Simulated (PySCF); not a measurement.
Gas-phase reaction: 4 (CH₃)₃SiF = 4 SiH₂ + C₄H₈ (1-butene) + 2 C₄H₁₀ (n-butane) + 2 F₂

Computed with PySCF and rigid-rotor harmonic-oscillator thermochemistry at 1 bar. S°(298 K) at PBE0/def2-TZVP differs from the NASA 1993 table for C₄H₈ (1-butene) (-15 J/mol/K), C₄H₁₀ (n-butane) (-9 J/mol/K); whether the harmonic model or the table's entry is off was not settled. † marks an energy on the PBE0/def2-TZVP geometry and frequencies; other levels use their own. CCSD(T) freezes the core. 6-31G* has spherical d functions here. All species are closed-shell singlets. B3LYP is the form with VWN-RPA correlation. CCSD(T) isn't extrapolated to the basis-set limit. The harmonic model lacks anharmonicity and excited electronic states, which grow with temperature; levels with a mode under 35 cm⁻¹ are left out. Internal rotation in (CH₃)₃SiF, C₄H₈ (1-butene), C₄H₁₀ (n-butane) is treated as a harmonic vibration of one conformer, which makes the entropy rough.

ΔH° and ΔS° at 298 K: B3LYP/6-31G* 2881 kJ, 719 J/K; CCSD(T)/def2-SVP† 2800 kJ, 717 J/K; PBE0/def2-SVP† 2971 kJ, 717 J/K; ωB97M-V/def2-TZVP† 3081 kJ, 717 J/K.

Task: With the heat capacities included, give log10 K (1 bar) at 500, 1000, 1200, 1600, 1800 K from B3LYP/6-31G*, CCSD(T)/def2-SVP†, PBE0/def2-SVP†, ωB97M-V/def2-TZVP†.

Result: 
```json
[
 {"T (K)": "500", "B3LYP/6-31G*": "-263.7", "CCSD(T)/def2-SVP†": "-255.5", "PBE0/def2-SVP†": "-273.4", "ωB97M-V/def2-TZVP†": "-284.8"},
 {"T (K)": "1000", "B3LYP/6-31G*": "-114.6", "CCSD(T)/def2-SVP†": "-110.7", "PBE0/def2-SVP†": "-119.6", "ωB97M-V/def2-TZVP†": "-125.3"},
 {"T (K)": "1200", "B3LYP/6-31G*": "-89.9", "CCSD(T)/def2-SVP†": "-86.8", "PBE0/def2-SVP†": "-94.2", "ωB97M-V/def2-TZVP†": "-99.0"},
 {"T (K)": "1600", "B3LYP/6-31G*": "-59.3", "CCSD(T)/def2-SVP†": "-57.1", "PBE0/def2-SVP†": "-62.6", "ωB97M-V/def2-TZVP†": "-66.2"},
 {"T (K)": "1800", "B3LYP/6-31G*": "-49.2", "CCSD(T)/def2-SVP†": "-47.2", "PBE0/def2-SVP†": "-52.2", "ωB97M-V/def2-TZVP†": "-55.4"}
]
```
